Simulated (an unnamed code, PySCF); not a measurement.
Wanted: the gas-phase enthalpy of formation of FC1=COCO1 [4-fluoro-1,3-dioxole] at 298 K. Reaction (SMILES): FC1=COCO1 + 4 C (CH4) + 2 O (H2O) -> C=C (C2H4) + CF (CH3F) + 4 CO (CH4O); bond separation energy.

Structures are relaxed separately at B3LYP-D3(BJ)/def2-TZVP in the unnamed code, one conformer each, not searched for the lowest. Correlated levels leave the core frozen unless marked. Open shells are spin-unrestricted. Spin-orbit coupling is left out. No relativistic terms. CBS marks a two-point X^-3 extrapolation of the correlation energy; Hartree-Fock from the larger set. The bracket is a focal-point correction in the basis named. Thermal terms are rigid-rotor harmonic-oscillator values from B3LYP-D3(BJ) frequencies (unnamed code or PySCF) at 298.15 K and 1 atm. 1 Eh = 627.5095 kcal/mol. PBE is always shown; the other two functionals were drawn at random. The atomisation route leaves out scalar relativity and anharmonic zero-point terms, the atoms' spin-orbit terms, and in the frozen-core level the core correlation. Atomic data: G2/97 table in ASE.

Tabulated enthalpies of formation of the partners: C (CH4) -17.8 kcal/mol, ATcT 1.112; C=C (C2H4) 12.6 kcal/mol, ATcT 1.112; CF (CH3F) -56.5 kcal/mol, ATcT 1.112; CO (CH4O) -48.0 kcal/mol, ATcT 1.112; O (H2O) -57.8 kcal/mol, ATcT 1.112.

| level | computed ΔH of the reaction (kcal/mol) | ΔHf by atomisation and measured atoms (kcal/mol) |
|---|---|---|
| PBE/def2-TZVPD (unnamed code) | 36.7 | -126.5 |
| r2SCAN-D4/def2-TZVPD (unnamed code + dftd4) | 38.8 | -91.4 |
| PBE0-D4/def2-TZVPD (unnamed code + dftd4) | 35.8 | -95.0 |
| RI-MP2/CBS(cc-pVTZ,cc-pVQZ)+[CCSD(T)-MP2]/cc-pVTZ (unnamed code) | 34.2 | -83.9 |

**Question.** Derive ΔHf from the reaction at each level, and compare how far the levels part by the two routes.

**Answer.** 
The partners sum to -49.1 kcal/mol (products minus other reactants), so ΔHf = (-49.1 - ΔH):
- PBE/def2-TZVPD: -85.8
- r2SCAN-D4/def2-TZVPD: -87.9
- PBE0-D4/def2-TZVPD: -84.9
- RI-MP2/CBS(cc-pVTZ,cc-pVQZ)+[CCSD(T)-MP2]/cc-pVTZ: -83.3
All levels span 4.6 kcal/mol by the reaction and 42.6 by atomisation; without PBE they span 4.6 and 11.1. The target has no sound value in the tables used.
